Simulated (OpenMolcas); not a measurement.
# A workflow on SiH3OF (SMILES O[SiH2]F)

Aim: the energy (HF/ANO-RCC-MB), then the energy (CASSCF(2,2)/ANO-RCC-VDZP), then the energy along one coordinate (CASPT2(2,2)/ANO-RCC-VDZP), then an energy scan (SC-NEVPT2(2,2)/ANO-RCC-VDZP), then the energy along one coordinate (MC-PDFT[tPBE](2,2)/ANO-RCC-VDZP) of SiH3OF. 

Program for the calculation: OpenMolcas 26.06.

## 1. The molecule

The species is SiH3OF (6 atoms), meant as a singlet with charge 0. SMILES: `O[SiH2]F`. The shape is that of a PBE0-D4/def2-TZVP optimisation. This is one conformer, not always the lowest.

Bond lengths: O1–Si2 1.630 Å, Si2–F3 1.596 Å, O1–H4 0.958 Å, Si2–H5 1.474 Å, Si2–H6 1.482 Å. Angles: O1–Si2–F3 111.0°, O1–Si2–H5 106.4°, O1–Si2–H6 111.7°, F3–Si2–H5 108.2°, F3–Si2–H6 106.0°, Si2–O1–H4 119.1°, H5–Si2–H6 113.7°.

## 2. A single-point energy at HF/ANO-RCC-MB (DKH2) (run 1)

Contents of struct.xyz:

```xyz
6

O     -0.853500    -0.209200    -0.924100
Si     0.378300    -0.009300     0.123900
F      0.180800    -0.922800     1.417800
H     -1.714200     0.150200    -0.705600
H      1.595600    -0.458500    -0.575800
H      0.455100     1.385600     0.617600
```

Contents of step1.input:

```
&GATEWAY
Coord=struct.xyz
Basis=ANO-RCC-MB
Group=NoSym
&SEWARD
&SCF
PrOrbitals=0
&LOCALISATION
Occupied
Freeze
Pipek-Mezey
&LOCALISATION
FileOrb=$Project.LocOrb
Virtual
Pipek-Mezey
```

Run with:

```bash
$ export MOLCAS_MEM=1860
$ pymolcas step1.input > step1.log
```

Standard output, cut to the lines that bear on the results:

```text
--- Start Module: gateway ---
[...]
--- Stop Module: gateway /rc=_RC_ALL_IS_WELL_ ---
[...]
      Basis functions           22
[...]
       Convergence after   9 Iterations
[...]
::    Total SCF energy                               -465.5950897549
[...]
      Total spin, S                                     0.0000000000
[...]
      Total electronic charge=   34.000000
      Total            charge=   -0.000000
[...]
      Dipole Moment (debye):
      Origin of the operator (angstrom)=    0.0107   -0.3039    0.2266
                   X= -3.6060E-01               Y=  1.8961E+00               Z= -2.4122E-01           Total=  1.9451E+00
      Quadrupole Moment (debye*angstrom):
[...]
--- Start Module: localisation ---
[...]
--- Stop Module: localisation /rc=_RC_ALL_IS_WELL_ ---
--- Start Module: localisation ---
[...]
--- Stop Module: localisation /rc=_RC_ALL_IS_WELL_ ---
[...]
```

Wall time 4.5 s (1 thread of AMD EPYC 7R43 (Zen 3), shared host); peak memory 0.37 GiB.

## 3. The energy at CASSCF(2,2)/ANO-RCC-VDZP (DKH2) (run 2)

struct.xyz is that of step 2.

Contents of step2.input:

```
>>> EXPORT MOLCAS_PRINT=2

&gateway
  coord=struct.xyz
  basis=ANO-RCC-MB
  group=NoSym

&seward

&rasscf
  fileorb=$CurrDir/step1.LocOrb
  alter=2
  1 13 17
  1 18 19
  spin=1
  nactel=2 0 0
  inactive=16
  ras2=2
  orblisting=Nothing
>>> COPY $Project.RunFile RUNFIL1
>>> COPY $Project.RasOrb INPORB

&gateway
  coord=struct.xyz
  basis=ANO-RCC-VDZP
  group=NoSym

&seward
>>> COPY $Project.RunFile RUNFIL2

&expbas

&rasscf
  fileorb=$Project.ExpOrb
  spin=1
  nactel=2 0 0
  inactive=16
  ras2=2
  orblisting=Nothing
  orbappear=Compact
```

Run with:

```bash
$ export MOLCAS_MEM=1860
$ pymolcas step2.input > step2.log
```

Standard output, cut to the lines that bear on the results:

```text
--- Start Module: gateway ---
[...]
      Basis functions           22
[...]
      Number of active orbitals                  2
[...]
      Spin quantum number                      0.0
[...]
      Active orbitals                            2
[...]
      Number of CSFs                             3
[...]
      Number of root(s) required                 1
[...]
      Convergence after 12 iterations
[...]
      printout of CI-coefficients larger than  0.05 for root  1
      energy=    -465.605237
      conf/sym  11     Coeff  Weight
             1  20   0.99659 0.99320
             3  02  -0.08249 0.00680
      Natural orbitals and occupation numbers for root  1
      sym 1:   1.986392   0.013608
      ************************************************************************************************************************
      *                                                    Final results                                                     *
[...]
::    RASSCF root number  1 Total energy:   -465.60523696
[...]
      Basis functions           61
[...]
      Convergence after 19 iterations
[...]
::    RASSCF root number  1 Total energy:   -465.92332056
[...]
      Total electronic charge=   34.000000
      Total            charge=   -0.000000
[...]
```

Wall time 13 s (1 thread of AMD EPYC 7R43 (Zen 3), shared host); peak memory 0.41 GiB.

## 4. An energy scan at CASPT2(2,2)/ANO-RCC-VDZP (DKH2, ipea shift 0.25 Eh, pt2 variant SS) (run 3)

Contents of step3.inp:

```
* FH3OSi CASPT2
>>> EXPORT MOLCAS_PRINT=2
>>> COPY $CurrDir/step2.RasOrb $Project.RasOrb
>>> ForEach K in (1, 2, 3, 4, 5, 6, 7, 8, 9)

&GATEWAY
 Coord
 $CurrDir/point$K.xyz
 Basis
 ANO-RCC-VDZP
 Group
 NoSym

&SEWARD

&RASSCF
 FileOrb
 $Project.RasOrb
 Spin
 1
 Nactel
 2 0 0
 Inactive
 16
 Ras2
 2
 OrbListing
 Nothing
 OrbAppear
 Compact

&CASPT2
 Imaginary
 0.2
 Frozen
 7
>>> EndDo
```

Run with:

```bash
$ export MOLCAS_MEM=1860
$ pymolcas step3.inp > step3.log
```

Standard output:

```text
--- Start Module: gateway ---

                                              &GATEWAY

                       available to each process: 1.9 GB of memory, 1 thread

++    Symmetry information:
      ---------------------

                    Character Table for C1

                             E
                    a        1  x, y, xy, Rz, z, xz, Ry, yz, Rx, I
--

++    Basis set information:
      ----------------------

      Basis set label: O.ANO-RCC...3S2P1D.

      Electronic valence basis set:
      ------------------
      Associated Effective Charge   8.000000 au
      Associated Actual Charge      8.000000 au
      Nuclear Model: Point charge

      Shell  nPrim  nBasis  Cartesian Spherical Contaminant
         s      14       3        X
         p       9       2        X
         d       4       1                 X

      Basis set label: SI.ANO-RCC...4S3P1D.

      Electronic valence basis set:
      ------------------
      Associated Effective Charge  14.000000 au
      Associated Actual Charge     14.000000 au
      Nuclear Model: Point charge

      Shell  nPrim  nBasis  Cartesian Spherical Contaminant
         s      17       4        X
         p      12       3        X
         d       5       1                 X

      Basis set label: F.ANO-RCC...3S2P1D.

      Electronic valence basis set:
      ------------------
      Associated Effective Charge   9.000000 au
      Associated Actual Charge      9.000000 au
      Nuclear Model: Point charge

      Shell  nPrim  nBasis  Cartesian Spherical Contaminant
         s      14       3        X
         p       9       2        X
         d       4       1                 X

      Basis set label: H.ANO-RCC...2S1P.

      Electronic valence basis set:
      ------------------
      Associated Effective Charge   1.000000 au
      Associated Actual Charge      1.000000 au
      Nuclear Model: Point charge

      Shell  nPrim  nBasis  Cartesian Spherical Contaminant
         s       8       2        X
         p       4       1        X
--

++    Molecular structure info:
      -------------------------

                    ************************************************
                    **** Cartesian Coordinates / bohr, angstrom ****
                    ************************************************

     Center  Label                x              y              z                     x              y              z
        1      O1              -1.650092      -0.567445      -1.502510             -0.873191      -0.300279      -0.795094
        2      SI2              0.677673      -0.189689       0.477923              0.358609      -0.100379       0.252906
        3      F3               0.341662      -1.743839       2.679254              0.180800      -0.922800       1.417800
        4      H4              -3.276579       0.111722      -1.089605             -1.733891       0.059121      -0.576594
        5      H5               2.978036      -1.038554      -0.844318              1.575909      -0.549579      -0.446794
        6      H6               0.822804       2.446290       1.410881              0.435409       1.294521       0.746606

                    ***************************************
                    *    InterNuclear Distances / bohr    *
                    ***************************************

               1 O1            2 SI2           3 F3            4 H4            5 H5            6 H6
    1 O1       0.000000
    2 SI2      3.079497        0.000000
    3 F3       4.778926        2.715537        0.000000
    4 H4       1.810309        4.264282        5.544283        0.000000
    5 H5       4.698375        2.785779        4.456844        6.364237        0.000000
    6 H6       4.866791        2.799975        4.404254        5.339248        4.677081        0.000000

                    *******************************************
                    *    InterNuclear Distances / angstrom    *
                    *******************************************

               1 O1            2 SI2           3 F3            4 H4            5 H5            6 H6
    1 O1       0.000000
    2 SI2      1.629600        0.000000
    3 F3       2.528899        1.437000        0.000000
    4 H4       0.957974        2.256561        2.933908        0.000000
    5 H5       2.486273        1.474171        2.358460        3.367809        0.000000
    6 H6       2.575395        1.481683        2.330631        2.825409        2.475005        0.000000

                    **************************************
                    *    Valence Bond Angles / degree    *
                    **************************************
                          Atom centers                 Phi
                      3 F3       2 SI2      5 H5       108.21
                      3 F3       2 SI2      6 H6       105.97
                      5 H5       2 SI2      6 H6       113.72
--

            Nuclear Potential Energy            125.15404202 au

--- Stop Module: gateway /rc=_RC_ALL_IS_WELL_ ---

--- Start Module: seward ---

                                              &SEWARD

                       available to each process: 1.9 GB of memory, 1 thread

[... 131 lines left out ...]
      Convergence after 18 iterations
[... 12 lines left out ...]
      conf/sym  11     Coeff  Weight
[... 14 lines left out ...]
      RASSCF energy for state  1                   -465.89400888
[... 42 lines left out ...]
      Dipole Moment (debye):
[... 108 lines left out ...]
      Imaginary shift                            0.20
[... 51 lines left out ...]
      Total energy:            -466.3604387401
[... 277 lines left out ...]
                                         RASSCF iterations: Energy and convergence statistics
[... 21 lines left out ...]
      energy=    -465.923315
[... 11 lines left out ...]
++    Final optimization conditions:
[... 17 lines left out ...]
      Von Neumann Entropy (Root   1) =  0.05679
[... 95 lines left out ...]
 ###    WARNING: User changed nr of frozen orbitals.                         ###
[... 89 lines left out ...]
      Reference energy:        -465.9233154342
[... 213 lines left out ...]
      Nuclear repulsion energy =  114.79235331
[... 89 lines left out ...]
      printout of CI-coefficients larger than  0.05 for root  1
[... 9 lines left out ...]
      *                                                    Final results                                                     *
[... 19 lines left out ...]
::    RASSCF root number  1 Total energy:   -465.91591199
[... 84 lines left out ...]
      Spin density orbitals for root   1 are written to the SPDORB.1 file
[... 99 lines left out ...]
  FINAL CASPT2 RESULT:
[... 27 lines left out ...]
::    CASPT2 Root  1     Total energy:   -466.38529591
[... 274 lines left out ...]
      Note: transformation to natural orbitals
[... 8 lines left out ...]
      Natural orbitals and occupation numbers for root  1
[... 20 lines left out ...]
      Final state energy(ies):
[... 86 lines left out ...]
      Natural orbitals for root   1 are written to the RASORB.1 file
[... 72 lines left out ...]
 Compute H0 matrices for state    1
[... 35 lines left out ...]
      Reference weight:           0.87944
[... 288 lines left out ...]
      Convergence after 24 iterations
[... 12 lines left out ...]
      conf/sym  11     Coeff  Weight
[... 14 lines left out ...]
      RASSCF energy for state  1                   -465.82820451
[... 42 lines left out ...]
      Dipole Moment (debye):
[... 109 lines left out ...]
      Imaginary shift                            0.20
[... 50 lines left out ...]
      Total energy:            -466.2955083964
[... 281 lines left out ...]
                                         RASSCF iterations: Energy and convergence statistics
[... 21 lines left out ...]
      energy=    -465.775457
[... 11 lines left out ...]
++    Final optimization conditions:
[... 17 lines left out ...]
      Von Neumann Entropy (Root   1) =  0.39433
[... 94 lines left out ...]
 ###    WARNING: User changed nr of frozen orbitals.                         ###
[... 88 lines left out ...]
      Reference energy:        -465.7754568572
[... 218 lines left out ...]
      Nuclear repulsion energy =   91.80699082
[... 89 lines left out ...]
      printout of CI-coefficients larger than  0.05 for root  1
[... 9 lines left out ...]
      *                                                    Final results                                                     *
[... 19 lines left out ...]
::    RASSCF root number  1 Total energy:   -465.73959126
[... 83 lines left out ...]
      Spin density orbitals for root   1 are written to the SPDORB.1 file
[... 97 lines left out ...]
  FINAL CASPT2 RESULT:
[... 30 lines left out ...]
::    CASPT2 Root  1     Total energy:   -466.18362950
[... 274 lines left out ...]
      Note: transformation to natural orbitals
[... 8 lines left out ...]
      Natural orbitals and occupation numbers for root  1
[... 20 lines left out ...]
      Final state energy(ies):
[... 85 lines left out ...]
      Natural orbitals for root   1 are written to the RASORB.1 file
[... 72 lines left out ...]
 Compute H0 matrices for state    1
[... 32 lines left out ...]
      Reference weight:           0.88547
[... 289 lines left out ...]
      Convergence after  9 iterations
[... 12 lines left out ...]
      conf/sym  11     Coeff  Weight
[... 14 lines left out ...]
      RASSCF energy for state  1                   -465.72225536
[... 42 lines left out ...]
      Dipole Moment (debye):
[... 26 lines left out ...]
      Total       -0.7848   0.7026  -0.0021   0.3509  -0.1234  -0.1432
--

      Natural Bond Order analysis for root number:  1

++    Natural Bond Order analysis
      ---------------------------
      Based on LoProp computed density
      -------------------------------------------------------------------------------------
      Atom A       Atom B       Bond Order
      -------------------------------------------------------------------------------------
      NBO located      0.999 non-bonded electrons on atom O1
      NBO located      0.996 non-bonded electrons on atom SI2
      NBO located      1.000 non-bonded electrons on atom SI2
      NBO located      1.000 non-bonded electrons on atom SI2
      NBO located      0.999 non-bonded electrons on atom SI2
      NBO located      0.998 non-bonded electrons on atom SI2
      NBO located      1.000 non-bonded electrons on atom F3
      NBO located      1.000 non-bonded electrons on atom F3
      NBO located      1.013 non-bonded electrons on atom F3
      The remaining    9.358 electrons are to be considered as diffuse
--

--

      Average orbitals are written to the RASORB file
      Natural orbitals for root   1 are written to the RASORB.1 file
      Spin density orbitals for root   1 are written to the SPDORB.1 file

--- Stop Module: rasscf /rc=_RC_ALL_IS_WELL_ ---
--- Module rasscf spent 2 seconds ---

--- Start Module: caspt2 ---

                                              &CASPT2

                       available to each process: 1.9 GB of memory, 1 thread

 ###############################################################################
 ###    WARNING: User changed nr of frozen orbitals.                         ###
 ###############################################################################

++    Wave function specifications:
      -----------------------------

      Number of closed shell electrons          18
      Number of electrons in active shells       2
      Max number of holes in RAS1 space          0
      Max number of electrons in RAS3 space      0
      Number of inactive orbitals                9
      Number of active orbitals                  2
      Number of secondary orbitals              43
      Spin quantum number                      0.0
      State symmetry                             1
      Number of CSFs                             3
      Number of CASSCF root(s) available         1
      CASPT2 state passed to geometry opt.       1
      A file JOBMIX will be created
      This is a CASSCF or RASSCF reference function
--

++    Orbital specifications:
      -----------------------

      Symmetry species                           1
                                                 a
      Frozen orbitals                            7
      Inactive orbitals                          9
      Active orbitals                            2
      Secondary orbitals                        43
      Deleted orbitals                           0
      Number of basis functions                 61
--

++    CASPT2 specifications:
      ----------------------

      Type of calculation                        SS-CASPT2
      Fock operator                              state-specific
      IPEA shift                                 0.25
      Real shift                                 0.00
      Imaginary shift                            0.20
      The input orbitals will be transformed to quasi-canonical
--

--------------------------------------------------------------------------------
 Estimated memory requirements:
  POLY3 :                   250070
  RHS:                      298402
  SIGMA :                   335140
  PRPCTL:                        0
 Available workspace:    232488648

++ CASPT2 computation for group   1

********************************************************************************
 Multi-State initialization phase begins for group   1
--------------------------------------------------------------------------------
********************************************************************************
 Compute H0 matrices for state    1
--------------------------------------------------------------------------------
--------------------------------------------------------------------------------
 H0 matrices have been computed.

********************************************************************************
  CASPT2 EQUATION SOLUTION
--------------------------------------------------------------------------------

  Total nr of CASPT2 parameters:
   Before reduction:      122750
   After  reduction:      117969

 Variance of |WF0>:       1.7472160132

 The contributions to the second order correlation energy in atomic units.
-----------------------------------------------------------------------------------------------------------------------------
  IT.      VJTU        VJTI        ATVX        AIVX        VJAI        BVAT        BJAT        BJAI        TOTAL       RNORM
-----------------------------------------------------------------------------------------------------------------------------
   1    -0.000000   -0.000011   -0.000000   -0.011155   -0.020449   -0.000019   -0.052779   -0.341172   -0.425585    0.001210
   2    -0.000000   -0.000011   -0.000000   -0.011188   -0.020456   -0.000019   -0.052838   -0.341180   -0.425691    0.000116
   3    -0.000000   -0.000011   -0.000000   -0.011189   -0.020456   -0.000019   -0.052839   -0.341179   -0.425693    0.000015
   4    -0.000000   -0.000011   -0.000000   -0.011189   -0.020456   -0.000019   -0.052838   -0.341179   -0.425692    0.000001
-----------------------------------------------------------------------------------------------------------------------------

  FINAL CASPT2 RESULT:

      Reference energy:        -465.7222553565
      E2 (Non-variational):      -0.4256920135
      Shift correction:          -0.0018817816
      E2 (Variational):          -0.4275737951
      Total energy:            -466.1498291515
      Residual norm:              0.0000001779
      Reference weight:           0.88684

      Contributions to the CASPT2 correlation energy
      Active & Virtual Only:         -0.0000187959
      One Inactive Excited:          -0.0640267706
      Two Inactive Excited:          -0.3616464469

++ Denominators, etc.
--------------------------------------------------------------------------------------------------------------
 Report on small energy denominators, large coefficients, and large energy contributions.
CASE  SYMM ACTIVE-MIX  NON-ACTIVE INDICES          DENOMINATOR     RHS VALUE       COEFFICIENT     CONTRIBUTION
VJTU     1  Mu1.0001  In1.014                       0.29785669      0.00000028      0.00007848      0.00000000
VJTU     1  Mu1.0001  In1.015                       0.27755131     -0.00000103     -0.00035513      0.00000000
VJTU     1  Mu1.0001  In1.016                       0.21184457     -0.00000013     -0.00004682      0.00000000
[... 7 lines of this table left out ...]
BJAIM    1  Se1.057 In1.011 Se1.057 In1.012         6.96554146     -0.25451414      0.03650893     -0.00929204
--

   (Skipping property calculation,
    use PROP keyword to activate)
--

  Total CASPT2 energies:
::    CASPT2 Root  1     Total energy:   -466.14982915

  A NEW JOBIPH FILE NAMED 'JOBMIX' IS PREPARED.
********************************************************************************
--- Stop Module: caspt2 /rc=_RC_ALL_IS_WELL_ ---

>>> END FOREACH

.##################.
.# Happy landing! #.
.##################.

    Timing: Wall=84.90 User=70.44 System=11.90
```

It took 86 s on 1 thread of AMD EPYC 7R43 (Zen 3), shared host; peak memory 0.41 GiB.

The scan, from its lowest point:

```csv
F3–Si2 (Å),energy (kJ/mol)
1.437,82.2
1.596,0.0
1.756,16.9
1.995,109.1
2.314,252.7
2.713,408.0
3.192,546.4
3.831,618.4
4.788,635.2
```

(Part 1 of 3 ends here.)
